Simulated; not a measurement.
For zinc-blende MgS (metastable phase), PBE-D4 (plane waves, PAW) gives:

* **lattice constant a**: 5.637 Å
* **cohesive energy**: 3.93 eV/atom
* **formation enthalpy**: -1.507 eV/atom

**Question.** What does r²SCAN-D4 (PAW) give for the same quantities?

**Answer.** 
- lattice constant a: 5.644 Å (increases by 0.1 %)
- cohesive energy: 4.07 eV/atom (goes up by 0.14 eV/atom)
- formation enthalpy: -1.671 eV/atom (moves by -0.164 eV/atom)

Changes are worked out from the printed values.

Unless a cell is named, each level is at its own relaxed cell (PBE-D4 22.39, r²SCAN-D4 22.47 Å³/atom).

Caveats: a distance lies near a switch of the dispersion term, which can move the cell (PBE-D4, r²SCAN-D4). The program's density-functional and Hartree–Fock values are scalar-relativistic unless marked +SOC, with PAW data made under PBE.
